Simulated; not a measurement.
# triplet HF: levels of theory compared

We compute a comparison of 6 runs (UHF/cc-pVDZ, UB3LYP/3-21G, UCAM-B3LYP/3-21G, U-wB97X/cc-pVDZ, UBHLYP/cc-pVDZ, RPA@PBE/cc-pVDZ) of triplet HF. 

The results are computed with an electronic-structure code.

57 further runs of the same task are left out: 1 that didn't finish, 56 set aside as unsound or not needed.

## (1) Starting point

HF: 2 atoms, total charge 0, spin state triplet. SMILES of the parent species: `F`. The shape is that of a PBE0-D4/def2-TZVP optimisation. That shape belongs to the parent species and isn't relaxed for this state.

Bond lengths: F1–H2 0.920 Å.

## (2) A single-point energy at UHF/cc-pVDZ (run 1)

Input file molecule.yaml:

```yaml
crystal:
  periodic: [false, false, false]
  atoms:
    - {symbol: F, position_ang: [-0.390000, 0.144600, -0.196400]}
    - {symbol: H, position_ang: [0.390000, -0.144600, 0.196400]}
basis:
  gaussian:
    orbitals: cc-pVDZ
magnetization:
  spin_polarized: true
  initial_magnetization: 2
hamiltonian:
  xc: hf
accuracy: high
```

Launch:

```sh
$ dft run molecule.yaml --threads 1 --pin off --max-ram 2610MiB --events-out events.jsonl --progress --plain --runs-dir runs
```

Standard output:

```text
Warning: RAYON_NUM_THREADS=1 ignored (pool sized by the plan → 1); use --threads N
Functional definition: HF
  name "HF"
  exchange = exact_x
  correlation = 0
301 factors; integrals over basis functions are off by at most 3.4e-9 eV
mean field evaluation 1: about -2711.8679 eV, gradient 1.4e1 eV
mean field evaluation 2: about -2711.8696 eV, gradient 1.4e1 eV
mean field evaluation 4: about -2712.6376 eV, gradient 1.3e0 eV
mean field evaluation 8: about -2712.6526 eV, gradient 3.3e-5 eV
mean field evaluation 16: about -2712.6526 eV, gradient 2.1e-8 eV
mean field -2712.65263837 eV, -99.6881457581 hartree, gradient 2.1e-8 eV, S^2 2.003236; 0 other end points of the search recorded, 0 dependent functions left out
reference -2712.65263837 eV, -99.6881457581 hartree; 6, 4 occupied and 13, 15 virtual orbitals, 301 factors
Total energy: -2712.65263837 eV, -99.6881457581 hartree
```

Wall time 0.06 s (1 thread of Arm Neoverse V2, shared host).

## (3) The energy at UB3LYP/3-21G (run 2)

Input file input.yaml:

```yaml
crystal:
  periodic: [false, false, false]
  atoms:
    - {symbol: F, position_ang: [-0.390000, 0.144600, -0.196400]}
    - {symbol: H, position_ang: [0.390000, -0.144600, 0.196400]}
basis:
  gaussian:
    orbitals: 3-21G.json
magnetization:
  spin_polarized: true
  initial_magnetization: 2
hamiltonian:
  xc: {name: B3LYP}
accuracy: high
```

The basis set 3-21G is read from a file made from the Basis Set Exchange's data (not shown).

Launch:

```sh
$ dft run input.yaml --threads 1 --pin off --max-ram 2610MiB --events-out events.jsonl --progress --plain --runs-dir runs
```

Standard output:

```text
Warning: RAYON_NUM_THREADS=1 ignored (pool sized by the plan → 1); use --threads N
Functional definition: B3LYP
  name "B3LYP"
  parameter a0 = 0.2
  parameter ax = 0.72
  parameter ac = 0.81
  exchange = (1 - a0 - ax)*slater_x + ax*b88_x + a0*exact_x
  correlation = (1 - ac)*vwn_rpa_c + ac*lyp_c
151 factors; integrals over basis functions are off by at most 4.4e-9 eV
mean field evaluation 1: about -2707.0270 eV, gradient 6.8e0 eV
mean field evaluation 2: about -2707.1703 eV, gradient 5.3e0 eV
mean field evaluation 4: about -2707.2325 eV, gradient 3.0e-1 eV
mean field evaluation 8: about -2707.2284 eV, gradient 6.0e-3 eV
mean field evaluation 16: about -2707.2284 eV, gradient 2.1e-8 eV
mean field -2707.22836715 eV, -99.4888074674 hartree, gradient 2.1e-8 eV, S^2 2.000432; 0 other end points of the search recorded, 0 dependent functions left out
reference -2707.22838535 eV, -99.4888081364 hartree; 6, 4 occupied and 5, 7 virtual orbitals, 151 factors
Total energy: -2707.22838535 eV, -99.4888081364 hartree
```

Run time: 0.4 s. Hardware: 1 thread of Arm Neoverse V2, shared host.

## (4) The energy at UCAM-B3LYP/3-21G (run 3)

Input file molecule.yaml:

```yaml
crystal:
  periodic: [false, false, false]
  atoms:
    - {symbol: F, position_ang: [-0.390000, 0.144600, -0.196400]}
    - {symbol: H, position_ang: [0.390000, -0.144600, 0.196400]}
basis:
  gaussian: {orbitals: 3-21G.json}
accuracy: high
magnetization: {spin_polarized: true, initial_magnetization: 2}
hamiltonian: {xc: {name: CAM-B3LYP}}
```

The basis set 3-21G is read from a file made from the Basis Set Exchange's data (not shown).

Launch:

```sh
$ dft run molecule.yaml --threads 1 --pin off --max-ram 2610MiB --events-out events.jsonl --progress --plain --runs-dir runs
```

Standard output:

```text
Warning: RAYON_NUM_THREADS=1 ignored (pool sized by the plan → 1); use --threads N
Functional definition: CAM-B3LYP
  name "CAM-B3LYP"
  parameter alpha = 0.19
  parameter beta = 0.46
  parameter omega = 0.33/bohr
[... 1 set-up line as earlier in the session ...]
  exchange = (1 - alpha - beta)*b88_x + beta*b88_x_sr(omega) + alpha*exact_x + beta*exact_x_lr(omega)
  correlation = (1 - ac)*vwn5_c + ac*lyp_c
151 factors; integrals over basis functions are off by at most 4.4e-9 eV
74 factors; integrals over basis functions are off by at most 9.5e-10 eV
mean field evaluation 1: about -2706.2938 eV, gradient 7.3e0 eV
mean field evaluation 2: about -2706.4562 eV, gradient 4.9e0 eV
mean field evaluation 4: about -2706.5071 eV, gradient 4.1e-1 eV
mean field evaluation 8: about -2706.5043 eV, gradient 7.6e-3 eV
mean field evaluation 16: about -2706.5043 eV, gradient 1.6e-8 eV
mean field -2706.50425161 eV, -99.4621967122 hartree, gradient 1.6e-8 eV, S^2 2.000426; 0 other end points of the search recorded, 0 dependent functions left out
reference -2706.50426038 eV, -99.4621970346 hartree; 6, 4 occupied and 5, 7 virtual orbitals, 151 factors
Total energy: -2706.50426038 eV, -99.4621970346 hartree
```

Wall time 0.48 s (1 thread of Arm Neoverse V2, shared host).

Runs 4 to 5 aren't shown in full; the table further down has their settings and results.

## (5) A single-point energy at RPA@PBE/cc-pVDZ (run 6)

Input file job.yaml:

```yaml
crystal:
  periodic: [false, false, false]
  atoms:
    - symbol: F
      position_ang: [-0.390000, 0.144600, -0.196400]
    - symbol: H
      position_ang: [0.390000, -0.144600, 0.196400]
basis:
  gaussian:
    orbitals: cc-pVDZ
magnetization:
  spin_polarized: true
  initial_magnetization: 2
hamiltonian:
  xc: {name: PBE}
correlation:
  method: rpa
  frozen_orbitals: {F: 1, H: 0}
accuracy: high
```

Launch:

```sh
$ dft run job.yaml --threads 1 --pin off --max-ram 2610MiB --events-out events.jsonl --progress --plain --runs-dir runs
```

Standard output:

```text
Warning: RAYON_NUM_THREADS=1 ignored (pool sized by the plan → 1); use --threads N
Functional definition: PBE
  name "PBE"
  parameter kappa = 0.804
  parameter beta = 0.06672455060314922
  exchange = pbe_x(kappa = kappa, mu = beta*pi^2/3)
  correlation = pbe_c(beta = beta)
301 factors; integrals over basis functions are off by at most 3.4e-9 eV
mean field evaluation 1: about -2719.8518 eV, gradient 8.0e0 eV
mean field evaluation 2: about -2719.8471 eV, gradient 8.0e0 eV
mean field evaluation 4: about -2720.1060 eV, gradient 1.2e0 eV
mean field evaluation 8: about -2720.1105 eV, gradient 2.8e-3 eV
mean field evaluation 16: about -2719.9563 eV, gradient 7.6e0 eV
mean field -2720.11051765 eV, -99.9622177664 hartree, gradient 3.7e-8 eV, S^2 2.000809; 2 other end points of the search recorded, 0 dependent functions left out
1 core orbitals not correlated: weight in the atoms' cores, before any rotation towards them, 1.000 or more for the frozen orbitals, at most 0.000 for the correlated occupied ones
reference -2712.54244129 eV, -99.6840960900 hartree; 5, 3 occupied and 13, 15 virtual orbitals, 301 factors
Total energy: -2719.53067049 eV, -99.9409087763 hartree
```

It took 0.66 s on 1 thread of Arm Neoverse V2, shared host.

## (6) All runs side by side

```csv
run,level,frozen core orbitals,energy (Eh),⟨S²⟩,wall time
1,UHF/cc-pVDZ,–,-99.688146,2.003,0.06 s
2,UB3LYP/3-21G,–,-99.488808,2.000,0.4 s
3,UCAM-B3LYP/3-21G,–,-99.462197,2.000,0.48 s
4,U-wB97X/cc-pVDZ,–,-100.030308,2.001,2.2 s
5,UBHLYP/cc-pVDZ,–,-100.034815,2.002,0.46 s
6,RPA@PBE/cc-pVDZ,1,-99.940909,2.001,0.66 s
```

## (7) What came out

| quantity | value |
| --- | --- |
| run 6: total energy | -99.94091 Eh |
| run 6: RPA correlation energy (valence) | -256.8 mEh |
| run 6: ⟨S²⟩ of the reference determinant | 2.001 |

What this shows: Totals of different functionals can't be ranked against each other. All runs together took 4.2 s, the longest 2.2 s.
